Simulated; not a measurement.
The input (input.yaml):

```yaml
crystal:
  periodic: [false, false, false]
  atoms:
    - { symbol: Si, position_ang: [0.0, 0.0, 0.0] }
    - { symbol: H, position_ang: [0.0, 0.0, 1.81] }
    - { symbol: H, position_ang: [1.3768, 0.0, -0.4862] }
    - { symbol: H, position_ang: [-0.6877, 1.1914, -0.4862] }
    - { symbol: O, position_ang: [-0.7913, -1.3709, -0.5594] }
    - { symbol: H, position_ang: [-1.2459, -1.8365, 0.2129] }
    - { symbol: P, position_ang: [1.2944, -1.9656, 0.782] }
    - { symbol: H, position_ang: [0.4981, -3.1353, 0.6631] }
    - { symbol: H, position_ang: [2.4646, -2.108, -0.0096] }
    - { symbol: H, position_ang: [0.522, -0.7926, 1.8858] }
basis:
  gaussian: { orbitals: "6-31G*" }
hamiltonian:
  xc: lda
relax:
  f_tol: 0.15
  max_steps: 25
  restrain:
    - { distance: [0, 6], at: 3.38, k: 30.0 }
    - { distance: [9, 1], at: 1.86, k: 30.0 }
    - { distance: [0, 1], at: 1.46, k: 30.0 }
    - { distance: [9, 6], at: 1.42, k: 30.0 }
```

Command:

```bash
$ dft run input.yaml --threads 1 --pin off --max-ram 2048MiB --backend cpu --events-out ev --progress --plain --runs-dir out
```

Hardware: 1 thread of Arm Neoverse V1 (shared host).

Roughly how long does this run take, and how much memory?

24 s, with a peak of 0.13 GiB, for 13 ionic steps.
